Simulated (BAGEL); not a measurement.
**BH2 (boron dihydride) at CASPT2(5,6)/6-31G(d) (density fitting with qzvpp-jkfit, spherical functions)**

What is the vertical ionisation energy of BH2 (boron dihydride) at CASPT2(5,6)/6-31G* (density fitting with qzvpp-jkfit, spherical functions)? 

The calculation is run with BAGEL 1.2.2.

1 further run of the same task is left out (set aside as unsound or not needed).

**1. The structure to begin with**

BH2 has 3 atoms, charge 0, and is taken as a doublet. SMILES: `[BH2]`. The shape is that of a GFN2-xTB optimisation.

Bond lengths: B1–H2 1.159 Å, B1–H3 1.159 Å. Angles: H2–B1–H3 128.4°.

**2. The energy at CASPT2(5,6)/6-31G(d) (density fitting with qzvpp-jkfit, spherical functions)**

File input.json:

```json
{ "bagel": [

{
  "title": "molecule",
  "basis": "6-31gs.json",
  "df_basis": "qzvpp-jkfit",
  "angstrom": "true",
  "geometry": [
    { "atom": "B", "xyz": [    0.262840,   -0.166230,    0.128640 ] },
    { "atom": "H", "xyz": [    0.280020,    0.985320,    0.260980 ] },
    { "atom": "H", "xyz": [   -0.542860,   -0.819090,   -0.389630 ] }
  ]
},
{
  "title": "hf",
  "charge": 1
},
{
  "title": "casscf",
  "nstate": 1,
  "nact": 6,
  "nclosed": 1,
  "nspin": 1,
  "maxiter": 200,
  "natocc": "true"
},
{
  "title": "print",
  "file": "orbitals.molden",
  "orbitals": "true"
},
{
  "title": "smith",
  "method": "caspt2",
  "ms": "true",
  "xms": "true",
  "sssr": "true",
  "shift": 0.0,
  "ncore": 1
}

]}
```

The basis set 6-31G* is read from a file made from the Basis Set Exchange's data (not shown).

Started as:

```
BAGEL_NUM_THREADS=1 BAGEL input.json > input.out
```

The log of the run:

```text
* using 1 threads per process

  ===============================================================
  ===============================================================

  *** Geometry ***

  { "atom" : "B", "xyz" : [      0.496696,     -0.314129,      0.243094 ] },
  { "atom" : "H", "xyz" : [      0.529161,      1.861985,      0.493181 ] },
  { "atom" : "H", "xyz" : [     -1.025857,     -1.547856,     -0.736294 ] },

  Number of auxiliary basis functions:      111

  Since a DF basis is specified, we compute 2- and 3-index integrals:
    o Being stored without compression. Storage requirement is 0.000 GB

  Number of basis functions:       18
  Number of electrons      :        7

    * METHOD: MOLECULE                             0.01

  *** RHF ***

  === Nuclear Repulsion ===
     4.8182438468

      * DIIS with orbital gradients will be used.

[... 6 lines left out ...]
    * SCF iteration converged.
[... 1 line left out ...]
    * Permanent dipole moment:
[... 22 lines left out ...]
    * Second-order optimization converged. *
[... 11 lines left out ...]
     * ci vector, state   0, <S^2> = 0.7500
[... 4 lines left out ...]
    * METHOD: CASSCF                               0.85

    * METHOD: PRINT                                0.00

  === SMITH program ===

    * freezing 1 orbital

    * Approximate memory requirement for SMITH calulation per MPI process:
      o Storage requirement for T-amplitude, lambda, and residual is 0.00 GB
      o Storage requirement for MO integrals is 0.00 GB
    * Calculating and saving rdm4f

    * Zeroth order energy : state  0       -2.3977800179

    * CASPT2 iteration is performed using redundant basis

      ---- iteration ----

        0    -0.03166897     0.00886215      0.01
        1    -0.03218206     0.00123004      0.01
        2    -0.03219927     0.00019686      0.01
        3    -0.03219958     0.00002739      0.01
        4    -0.03219959     0.00000587      0.01
        5    -0.03219959     0.00000081      0.01

      -------------------

    * CASPT2 energy : state  0      -25.8125665125
        reference weight              0.9872098154

    * METHOD: SMITH                                0.10

  ===============================================================
```

Run time: 1.1 s. Hardware: 1 thread of Intel Xeon 6975P-C (Granite Rapids), shared host.

**3. The singlet cation, same level**

File job.json:

```json
{ "bagel": [

{
  "title": "molecule",
  "basis": "6-31gs.json",
  "df_basis": "qzvpp-jkfit",
  "angstrom": "true",
  "geometry": [
    { "atom": "B", "xyz": [       0.262840,      -0.166230,       0.128640 ] },
    { "atom": "H", "xyz": [       0.280020,       0.985320,       0.260980 ] },
    { "atom": "H", "xyz": [      -0.542860,      -0.819090,      -0.389630 ] }
  ]
},

{ "title": "hf", "charge": 1 },

{ "title": "casscf", "nstate": 1, "nact": 6, "nclosed": 1, "charge": 1, "maxiter": 200, "natocc": "true" },

{ "title": "print", "file": "orbitals.molden", "orbitals": "true" },

{ "title": "smith", "method": "caspt2", "ms": "true", "xms": "true", "sssr": "true", "shift": 0.0, "ncore": 1 }

]}
```

The basis set 6-31G* is read from a file made from the Basis Set Exchange's data (not shown).

Started as:

```
BAGEL_NUM_THREADS=1 BAGEL job.json > job.out
```

The log of the run:

```text
* using 1 threads per process

  ===============================================================
  ===============================================================

  *** Geometry ***

  { "atom" : "B", "xyz" : [      0.496696,     -0.314129,      0.243094 ] },
  { "atom" : "H", "xyz" : [      0.529161,      1.861985,      0.493181 ] },
  { "atom" : "H", "xyz" : [     -1.025857,     -1.547856,     -0.736294 ] },

  Number of auxiliary basis functions:      111

  Since a DF basis is specified, we compute 2- and 3-index integrals:
    o Being stored without compression. Storage requirement is 0.000 GB

  Number of basis functions:       18
  Number of electrons      :        7

    * METHOD: MOLECULE                             0.01

  *** RHF ***

  === Nuclear Repulsion ===
     4.8182438468

      * DIIS with orbital gradients will be used.

[... 6 lines left out ...]
    * SCF iteration converged.
[... 1 line left out ...]
    * Permanent dipole moment:
[... 22 lines left out ...]
    * Second-order optimization converged. *
[... 11 lines left out ...]
     * ci vector, state   0, <S^2> = -0.0000
[... 8 lines left out ...]
    * METHOD: CASSCF                               0.53

    * METHOD: PRINT                                0.00

  === SMITH program ===

    * freezing 1 orbital

    * Approximate memory requirement for SMITH calulation per MPI process:
      o Storage requirement for T-amplitude, lambda, and residual is 0.00 GB
      o Storage requirement for MO integrals is 0.00 GB
    * Calculating and saving rdm4f

    * Zeroth order energy : state  0       -3.6891588415

    * CASPT2 iteration is performed using redundant basis

      ---- iteration ----

        0    -0.01493368     0.00455343      0.01
        1    -0.01507510     0.00077962      0.01
        2    -0.01507946     0.00005547      0.01
        3    -0.01507948     0.00000908      0.01
        4    -0.01507948     0.00000061      0.01

      -------------------

    * CASPT2 energy : state  0      -25.4949605538
        reference weight              0.9940525398

    * METHOD: SMITH                                0.09

  ===============================================================
```

Wall time 0.82 s (1 thread of Intel Xeon 6975P-C (Granite Rapids), shared host).

**4. What came out**

Level: CASPT2(5,6)/6-31G* (density fitting with qzvpp-jkfit, spherical functions), 1 core orbital frozen.

| quantity | value |
| --- | --- |
| doublet BH2: total energy | -25.81257 Eh |
| singlet cation: total energy | -25.49496 Eh |
| vertical ionisation energy (to the singlet cation) | 8.642 eV |

What this shows: The vertical ionisation energy comes to 8.64 eV (834 kJ/mol). 
